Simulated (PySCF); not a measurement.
Input for PySCF:
```python
from pyscf import gto, scf, mp

mol = gto.M(
    atom='''
C    -0.007850    1.377404   -0.513607
S     0.002549   -0.002333    0.664816
C     0.003874   -1.373765   -0.523307
H    -0.009534    2.291986    0.069400
H     0.883687    1.332437   -1.133295
H    -0.903678    1.324796   -1.126468
H     0.010004   -2.292417    0.053236
H    -0.892387   -1.324474   -1.135809
H     0.894977   -1.316832   -1.142635
''',
    basis='6-31g**',
    charge=0,
    spin=0,
    verbose=5,
)

mf = scf.UHF(mol)
mf.kernel()

pt = mp.MP2(mf)
pt.kernel()
print('E(MP2) = %.10f' % pt.e_tot)
```

Problem. Give the SCF-reference dipole moment at the level MP2/6-31G** (PySCF).

Solution. 1.82 D

Problem. What MP2 correlation energy does MP2/6-31G** give?

Solution. -0.4332 Eh

Problem. Give the SCF-reference HOMO energy at the level MP2/6-31G**.

Solution. -9.06 eV

Problem. Predict the total energy from MP2/6-31G**.

Solution. -477.176028 Ha
